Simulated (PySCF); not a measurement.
Match the calculated data to a structure.

| technique | computed result |
| --- | --- |
| Triplet | lowest triplet excitation (Tamm–Dancoff): 5.75 eV [TDA CAM-B3LYP/def2-SVPD] |
| 13C NMR | chemical shifts (computed TMS as zero) by class: 146.3 (1 C), 26.9 (1 C) ppm [GIAO KT2/pcSseg-1 (def2-TZVP on In)] |
| Rotational structure | rotational constants A, B, C: 41.175, 1.033, 1.033 GHz [PBE0-D3(BJ)/def2-SVP] |
| Valence photoelectron | vertical ionisation energy: 9.42 eV [ΔSCF CAM-B3LYP/def2-SVPD] |
| 1H NMR | chemical shifts (computed TMS as zero) by class: 4.71 (3 H), 3.38 (3 H) ppm [GIAO KT2/pcSseg-1 (def2-TZVP on In)] |
| Polarisability | 77.4 au [CAM-B3LYP/def2-SVPD] |
| UV, first state | lowest singlet excitation: 6.04 eV (205 nm, f = 0.000) [TDDFT CAM-B3LYP/def2-SVPD] |

Electronic properties: PySCF, gas phase, density fitting. Levels stand in brackets. Isolated species at its PBE0-D3(BJ)/def2-SVP geometry, gas phase. Atoms past krypton carry effective core potentials; spin–orbit coupling is left out. NMR classes are plain means over equivalent atoms (diastereotopic ones count apart unless rotation or inversion swaps them), as if these changed places fast.

Question: Which candidate is it?
A. `CC#N` (C2H3N)
B. `[H][In]([H])([H])<-[C-]#[N+]C` (C2H6InN)
C. `[H][In]([H])([H])<-[N]#CC` (C2H6InN)

Answer: B. It is `[H][In]([H])([H])<-[C-]#[N+]C`. 2 carbons fall into 2 classes; from least to most shielded: carbon bonded to In and N (146.3 ppm), carbon bonded to N and 3 H (26.9 ppm). Hydrogen classes from least to most shielded: 3 H on an indium bonded to C and 3 H (4.71 ppm), 3 H on a carbon bonded to N and 3 H (3.38 ppm). The optimised geometry has point group C3v and is a prolate symmetric top. NMR values of atoms bound to In lack the spin–orbit term that these neighbours bring.

The others, at the same levels:
- `[H][In]([H])([H])<-[N]#CC` fails: its computed 13C shifts are 113.2 (1 C), 1.9 (1 C) ppm, 1H shifts are 5.32 (3 H), 2.07 (3 H) ppm and static isotropic polarisability is 74.8 au (against 77.4 au).
- `CC#N` (C2H3N) fails: it has 3 hydrogens where the 1H data count 6; its computed lowest singlet excitation is 7.70 eV (161 nm, f = 0.000) (against 6.04 eV), vertical ionisation energy is 12.35 eV (against 9.42 eV) and lowest triplet excitation (Tamm–Dancoff) is 6.31 eV (against 5.75 eV).

Wall-clock times: KT2/pcSseg-1 In:def2-TZVP NMR shielding (2 runs, 10 atoms), 13 to 25 s each; PBE0-D3(BJ)/def2-SVP geometry optimisation (10 atoms), 24 s; TDDFT CAM-B3LYP/def2-SVPD (3 runs, 6 to 10 atoms), 9.7 to 55 s each. They ran on one thread of Arm Neoverse V1 (where recorded). Each time covers all that its run computed. Some hosts were shared, so the times are rough.
